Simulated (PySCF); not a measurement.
## Calibrating a computed gas-phase basicity (−ΔG)

These are calculated values, M06-2X/def2-TZVP in PySCF (grid level 3) at geometries from PBE0-D3(BJ)/def2-SVP. Zero-point and thermal terms (298.15 K, 1 bar) come from unscaled PBE0-D3(BJ)/def2-SVP harmonic frequencies, with soft modes damped to free rotors in the entropy.

```csv
molecule,computed / kJ/mol,measured / kJ/mol
"nitrogen molecule, `N#N` (N2)",451,464
"water, `O` (H2O)",662,660
"propylene, `C=CC` (C3H6)",720,723
"phosphine, `P` (PH3)",744,751
"1-propanethiol, `CCCS` (C3H8S)",761,764
`NN` (H4N2),828,?
"methylamine, `CN` (CH5N)",859,864
```

Task: Fit a straight line to the complete rows and predict the measured value of hydrazine, `NN` (H4N2).

Result: measured = 18.1 + 0.981·computed (6 points, rms 4 kJ/mol, correlation 1.000). At 828 this gives 830 kJ/mol; the measured value is 822 kJ/mol, so the fit is off by 8.

Measured values: NIST Chemistry WebBook, evaluated or the median of agreeing entries.

(hydrazine) Hardware: 1 thread of Arm Neoverse N1, shared with other jobs. Command: `OMP_NUM_THREADS=1 python redox_run.py task.json out`. Structures, frequencies and single points: 76 s.
